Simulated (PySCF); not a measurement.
All of these have the formula C3H6S. Theory: PySCF, TDDFT CAM-B3LYP/def2-SVPD, vertical, gas phase, core orbitals frozen in the response. Geometries: PBE0-D3(BJ)/def2-SVP; one conformer of each isolated species. Triplets are in the Tamm–Dancoff approximation.

A. `C=CSC`
B. `CC(C)=S`
C. `SC1CC1`

Lowest singlet levels (six at most, fewer where fewer were computed) with oscillator strengths:

1. 483 nm (f 0.000); 214 nm (f 0.283); 207 nm (f 0.070); 191 nm (f 0.000); 187 nm (f 0.012); 171 nm (f 0.000); T1 2.12 eV
2. 236 nm (f 0.001); 223 nm (f 0.253); 209 nm (f 0.002); 195 nm (f 0.013); 180 nm (f 0.000); 177 nm (f 0.027); T1 3.68 eV
3. 237 nm (f 0.004); 204 nm (f 0.033); 187 nm (f 0.005); 174 nm (f 0.010); 170 nm (f 0.008); 158 nm (f 0.007); T1 4.79 eV

Question: Match each spectrum to its molecule.

Answer: 1 = B, 2 = A, 3 = C.
- A: S1 at 5.26 eV, HOMO→LUMO+1 (61%), HOMO→LUMO+2 (22%); Löwdin shares by element: HOMO sulfur 49%, carbon 44%; LUMO carbon 64% or more, sulfur 14%, hydrogen 7% or more (atoms not listed hold the other 15%); HOMO -7.39 and LUMO 1.08 eV; point group Cs, 1 of its 6 listed states under f = 0.0005.
- B: S1 at 2.57 eV, HOMO→LUMO (99%); S1 has the pattern of n→π* at C=S; HOMO -7.68 and LUMO -0.85 eV.
- C: S1 at 5.22 eV, HOMO→LUMO (68%), HOMO→LUMO+1 (12%), HOMO→LUMO+2 (8%); Löwdin shares by element: HOMO sulfur 66%, carbon 26%; LUMO sulfur 46%, hydrogen 17% or more, carbon 14% or more (atoms not listed hold the other 22%); HOMO -7.91 and LUMO 1.10 eV; point group Cs.
A and C have S1 within 0.04 eV of each other; their strongest listed levels stand at 5.57 eV (f 0.253) and 6.07 eV (f 0.033).

Cost: 3 timed runs behind this (TDDFT CAM-B3LYP/def2-SVPD; inputs of 10 atoms) took 18 to 32 s of wall time each, on one thread of Arm Neoverse V2 (where recorded). Some hosts were shared, so the times are rough.
